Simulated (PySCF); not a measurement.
HLi, charge +1, doublet, at the geometry of the source list (a state made from the parent by changing its charge; the spin is typed, not shown lowest). Base run: HF/cc-pVTZ in PySCF.

PySCF was given this input:
```python
from pyscf import gto, scf

mol = gto.M(
    atom='''
Li    0.00000000    0.00000000    0.82000000
H     0.00000000    0.00000000   -0.82000000
''',
    basis='cc-pvtz',
    charge=1,
    spin=1,
    verbose=4,
    symmetry=True,
)

mf = scf.UHF(mol)
mf.kernel()
mf.analyze()
```

The base run was repeated with changes; each row names its change, and settings that it needs were set with it.

```tsv
change	ΔE vs base (mEh)	point group used	SCF cycles
base	0.000	Coov	7
symmetry_subgroup = C2v	0.000	C2v	7
symmetry = off	0.000	C1	7
```

Open shells are given as the SCF converged; they aren't shown to be the lowest states, and a large step between rows can be another state.
